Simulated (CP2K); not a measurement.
# [NO2]+ (SMILES O=[N+]=O): r2SCAN/TZV2P-MOLOPT-SCAN-GTH (core potential)

Aim: the energy change on altering one bond length of [NO2]+ at r2SCAN/TZV2P-MOLOPT-SCAN-GTH (core potential), from 2 runs. 

The calculation is run with CP2K 2026.2.

4 further runs of the same task are left out: 2 that didn't finish, 2 set aside as unsound or not needed.

## 1. The molecule

[NO2]+ has 3 atoms, charge +1, and is taken as a singlet. SMILES: `O=[N+]=O`. Geometry: relaxed at PBE0-D4/def2-TZVP.

Bond lengths: O1–N2 1.110 Å, N2–O3 1.110 Å. Angles: O1–N2–O3 180.0°.

## 2. The energy at r2SCAN/TZV2P-MOLOPT-SCAN-GTH (core potential)

The input, mol.inp:

```
&GLOBAL
   PROJECT_NAME mol
   RUN_TYPE ENERGY
   PRINT_LEVEL MEDIUM
&END

&FORCE_EVAL
   METHOD QUICKSTEP
   &DFT
      BASIS_SET_FILE_NAME BASIS_MOLOPT_UZH
      POTENTIAL_FILE_NAME POTENTIAL_UZH
      CHARGE 1
      &QS
         METHOD GPW
         EPS_DEFAULT 1.0E-10
      &END
      &MGRID
         CUTOFF 550
         REL_CUTOFF 50
         NGRIDS 4
      &END
      &POISSON
         PERIODIC NONE
         POISSON_SOLVER MULTIPOLE
      &END
      ! SCF settings
      &SCF
         SCF_GUESS ATOMIC
         EPS_SCF 1.0E-06
         MAX_SCF 80
         ADDED_MOS 10
         &DIAGONALIZATION
            ALGORITHM STANDARD
         &END
         &MIXING
            METHOD DIRECT_P_MIXING
            ALPHA 0.4
         &END
      &END
      &XC
         &XC_FUNCTIONAL
            &MGGA_X_R2SCAN
            &END
            &MGGA_C_R2SCAN
            &END
         &END
      &END
      &PRINT
         &MOMENTS
            PERIODIC F
            REFERENCE COM
            MAX_MOMENT 1
         &END
         &MO ON
            ENERGIES T
            OCCUPATION_NUMBERS T
            NDIGITS 6
            &EACH
               QS_SCF 0
            &END
            ADD_LAST NUMERIC
         &END
         &HIRSHFELD OFF
         &END
      &END
   &END
   ! structure
   &SUBSYS
      ! box in angstrom
      &CELL
         ABC 8.1 8.9 7.4
         PERIODIC NONE
      &END
      &COORD
         O     -0.572980     0.927020    -0.209580
         N     -0.000010    -0.000010     0.000000
         O      0.572990    -0.927010     0.209580
      &END
      &TOPOLOGY
         &CENTER_COORDINATES
         &END
      &END
      &KIND O
         BASIS_SET TZV2P-MOLOPT-SCAN-GTH-q6
         POTENTIAL GTH-SCAN-q6
      &END
      &KIND N
         BASIS_SET TZV2P-MOLOPT-SCAN-GTH-q5
         POTENTIAL GTH-SCAN-q5
      &END
   &END
&END
```

Command:

```bash
$ OMP_NUM_THREADS=1 cp2k.psmp -i mol.inp -o mol.out
```

The program printed:

```text
CP2K| version string:                                       CP2K version 2026.2
[...]
 GLOBAL| Method name                                                        CP2K
[...]
 GLOBAL| Run type                                                         ENERGY
[...]
 DFT| Spin restricted Kohn-Sham (RKS) calculation                            RKS
 DFT| Multiplicity                                                             1
[...]
 DFT| Charge                                                                   1
[...]
 FUNCTIONAL| MGGA_X_R2SCAN:
[...]
 FUNCTIONAL| MGGA_C_R2SCAN:
[...]
 QS| Method:                                                                 GPW
[...]
 QS| Density cutoff [a.u.]:                                                275.0
[...]
 QS| Relative density cutoff [a.u.]:                                        25.0
[...]
                             - Atoms:                                          3
[...]
                             - Spherical basis functions:                     87
[...]
 Number of electrons:                                                         16
[...]
     1 P_Mix/Diag. 0.40E+00    1.3     0.51578785       -41.0183865217 -4.10E+01
[...]
    14 DIIS/Diag.  0.76E-07    1.4     0.00000017       -41.4487691724 -1.45E-10
  *** SCF run converged in    14 steps ***
[...]
  Overlap energy of the core charge distribution:               0.00000052161366
  Self energy of the core charge distribution:               -109.27648447497957
  Core Hamiltonian energy:                                     30.38180418134757
  Hartree energy:                                              46.48267601037816
  Exchange-correlation energy:                                 -9.03676541073554
  Total energy:                                               -41.44876917237573
[...]
                     Mulliken Population Analysis
 #  Atom  Element  Kind  Atomic population                           Net charge
       1     O        1          5.903178                              0.096822
       2     N        2          4.193654                              0.806346
       3     O        1          5.903168                              0.096832
 # Total charge                             16.000000                  1.000000
[...]
  Dipole moment [Debye]
    X= -0.2769977E-05 Y= -0.4626296E-04 Z=  0.6112036E-05  Total=      0.0000467
 ENERGY| Total FORCE_EVAL ( QS ) energy [hartree]            -41.448769172375734
[...]
```

Wall time 22 s (1 thread of AMD EPYC 9R14 (Zen 4), shared host); peak memory 0.79 GiB.

## 3. The distorted shape, same level

The input, job.inp:

```
&GLOBAL
   PROJECT_NAME job
   RUN_TYPE ENERGY
   PRINT_LEVEL MEDIUM
&END GLOBAL

&FORCE_EVAL
   METHOD QS
   &DFT
      BASIS_SET_FILE_NAME BASIS_MOLOPT_UZH
      POTENTIAL_FILE_NAME POTENTIAL_UZH
      CHARGE 1
      MULTIPLICITY 1
      &QS
         METHOD GPW
         EPS_DEFAULT 1.0E-10
      &END QS
      &MGRID
         CUTOFF 550
         REL_CUTOFF 50
         NGRIDS 4
      &END MGRID
      &POISSON
         PERIODIC NONE
         POISSON_SOLVER MULTIPOLE
      &END POISSON
      &SCF
         SCF_GUESS ATOMIC
         EPS_SCF 1.0E-06
         MAX_SCF 150
         ADDED_MOS 3
         &DIAGONALIZATION
            ALGORITHM STANDARD
         &END DIAGONALIZATION
         &MIXING
            METHOD BROYDEN_MIXING
            ALPHA 0.2
            NBUFFER 8
         &END MIXING
      &END SCF
      &XC
         &XC_FUNCTIONAL
            &MGGA_X_R2SCAN
            &END MGGA_X_R2SCAN
            &MGGA_C_R2SCAN
            &END MGGA_C_R2SCAN
         &END XC_FUNCTIONAL
      &END XC
      &PRINT
         &MOMENTS
            PERIODIC F
            REFERENCE COM
            MAX_MOMENT 1
         &END MOMENTS
         &MO ON
            ENERGIES T
            OCCUPATION_NUMBERS T
            NDIGITS 6
            &EACH
               QS_SCF 0
            &END EACH
            ADD_LAST NUMERIC
         &END MO
         &HIRSHFELD OFF
         &END HIRSHFELD
      &END PRINT
   &END DFT
   &SUBSYS
      &CELL
         ABC [angstrom] 8.4 9.3 7.5
         PERIODIC NONE
      &END CELL
      &COORD
         O     -0.859484     1.390565    -0.314377
         N     -0.000010    -0.000010     0.000000
         O      0.572990    -0.927010     0.209580
      &END COORD
      &TOPOLOGY
         &CENTER_COORDINATES
         &END CENTER_COORDINATES
      &END TOPOLOGY
      &KIND O
         BASIS_SET TZV2P-MOLOPT-SCAN-GTH-q6
         POTENTIAL GTH-SCAN-q6
      &END KIND
      &KIND N
         BASIS_SET TZV2P-MOLOPT-SCAN-GTH-q5
         POTENTIAL GTH-SCAN-q5
      &END KIND
   &END SUBSYS
&END FORCE_EVAL
```

Command:

```bash
$ OMP_NUM_THREADS=1 cp2k.psmp job.inp > job.out
```

The program printed:

```text
CP2K| version string:                                       CP2K version 2026.2
[...]
 GLOBAL| Method name                                                        CP2K
[...]
 GLOBAL| Run type                                                         ENERGY
[...]
 DFT| Spin restricted Kohn-Sham (RKS) calculation                            RKS
 DFT| Multiplicity                                                             1
[...]
 DFT| Charge                                                                   1
[...]
 FUNCTIONAL| MGGA_X_R2SCAN:
[...]
 FUNCTIONAL| MGGA_C_R2SCAN:
[...]
 QS| Method:                                                                 GPW
[...]
 QS| Density cutoff [a.u.]:                                                275.0
[...]
 QS| Relative density cutoff [a.u.]:                                        25.0
[...]
                             - Atoms:                                          3
[...]
                             - Spherical basis functions:                     87
[...]
 Number of electrons:                                                         16
[...]
     1 NoMix/Diag. 0.20E+00    1.3     0.63441201       -40.7982220728 -4.08E+01
[...]
    24 Broy./Diag. 0.20E+00    1.8     0.00000043       -41.2860403792 -3.27E-06
  *** SCF run converged in    24 steps ***
[...]
  Overlap energy of the core charge distribution:               0.00000026084464
  Self energy of the core charge distribution:               -109.27648447497957
  Core Hamiltonian energy:                                     29.36277912732789
  Hartree energy:                                              47.35017531893784
  Exchange-correlation energy:                                 -8.72251061129476
  Total energy:                                               -41.28604037916395
[...]
                     Mulliken Population Analysis
 #  Atom  Element  Kind  Atomic population                           Net charge
       1     O        1          5.848410                              0.151590
       2     N        2          4.387281                              0.612719
       3     O        1          5.764309                              0.235691
 # Total charge                             16.000000                  1.000000
[...]
  Dipole moment [Debye]
    X=  0.6998287E+00 Y= -0.1126713E+01 Z=  0.2575854E+00  Total=      1.3511447
 ENERGY| Total FORCE_EVAL ( QS ) energy [hartree]            -41.286040379163950
[...]
```

It took 42 s on 1 thread of AMD EPYC 9R14 (Zen 4), shared host; peak memory 1.4 GiB.

## 4. What came out

Level: r2SCAN/TZV2P-MOLOPT-SCAN-GTH (core potential).

```
                                                         quantity         value
                                        first shape: total energy  -41.44877 Eh
                                         first shape: HOMO energy     -19.94 eV
                                         first shape: LUMO energy     -11.79 eV
                                       first shape: HOMO–LUMO gap       8.15 eV
                                    distorted shape: total energy  -41.28604 Eh
                                     distorted shape: HOMO energy     -17.42 eV
                                     distorted shape: LUMO energy     -14.48 eV
                                   distorted shape: HOMO–LUMO gap       2.94 eV
energy change with the O1–N2 bond stretched from 1.110 to 1.665 Å      4.428 eV
```

**Reading.** With the O1–N2 bond stretched from 1.110 to 1.665 Å the energy rises by 4.43 eV (427 kJ/mol). The first shape isn't relaxed at this level, so the change isn't measured from a minimum.
